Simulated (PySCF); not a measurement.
**Substituent chemical shifts**

Parent skeleton `[cH:1]1[cH:2][cH:3][n:4][cH:5][cH:6]1`; one hydrogen on atom 3 is replaced by X. Hydrogens on one atom are averaged.

PySCF 2.14 calculation with PBE0/pcSseg-1 with gauge-including orbitals and geometry: GFN2-xTB; equivalent nuclei averaged, a single conformation, no relativistic terms, gas phase.

Shifts are taken against calculated references (same method and geometry level): 13C (σref 186.93) and 1H (σref 31.72) vs TMS; 15N (σref 267.73) vs NH3.

Parent (X = H): C1 141.4, C2 128.5, C3 156.1, N4 361.9, C5 156.1, C6 128.5, H(C1) 7.93, H(C2) 7.42, H(C5) 9.00 ppm. Effects are Δδ = δ(X) − δ(H), positive for deshielding.

Known members:
```tsv
X	C1	C2	C3	N4	C5	C6	H(C1)	H(C2)	H(C5)
vinyl	+1.3	-0.2	+4.3	-18.9	-0.7	-1.7	-0.03	-0.23	-0.08
SO3-	-3.2	-1.8	+25.6	-6.0	-3.9	-6.0	-0.45	+1.16	-0.44
propynyl	-0.1	+5.1	-7.1	+1.5	-0.7	-2.3	-0.10	+0.14	-0.11
CH2SiH3	+0.8	-2.2	+11.4	-9.1	-0.5	-4.3	-0.10	-0.13	-0.19
isopropenyl	+0.0	-5.4	+5.3	-9.4	-1.4	-1.8	-0.02	+0.66	-0.07
```

Four more derivatives gave (Δδ, ppm):
| compound | C1 | C2 | C3 | N4 | C5 | C6 | H(C1) | H(C2) | H(C5) |
| --- | --- | --- | --- | --- | --- | --- | --- | --- | --- |
| 1 | +0.3 | -2.5 | +19.2 | -12.4 | -2.1 | -2.9 | -0.01 | +0.24 | -0.14 |
| 2 | +1.4 | -0.7 | +1.2 | -7.4 | -1.9 | +4.0 | +0.21 | +1.04 | -0.02 |
| 3 | +5.1 | -11.9 | +11.3 | -62.0 | -2.6 | -4.4 | +0.14 | -0.31 | -0.49 |
| 4 | +0.9 | -1.4 | +13.6 | -2.2 | -1.4 | -3.0 | -0.01 | +0.00 | -0.16 |

Task: Their substituents are COCH3, OCHF2, nPr, tBu. Which is which?

Result: 1: X = tBu (CC(C)(C)c1ccccn1); 2: X = COCH3 (CC(=O)c1ccccn1); 3: X = OCHF2 (FC(F)Oc1ccccn1); 4: X = nPr (CCCc1ccccn1).

Experimental scales use liquid or dissolved standards, which lie at an offset from isolated NH3 (liquid NH3: subtract about 20 ppm). Unscaled 15N shifts of sp2 nitrogen come out 20 to 40 ppm too high even then.

Time and hardware: 10 timed runs behind this (PBE0/pcSseg-1 NMR shielding; inputs of 11 to 23 atoms) needed 8 to 53 s of wall time each (median 30 s), on one thread (processor not recorded).
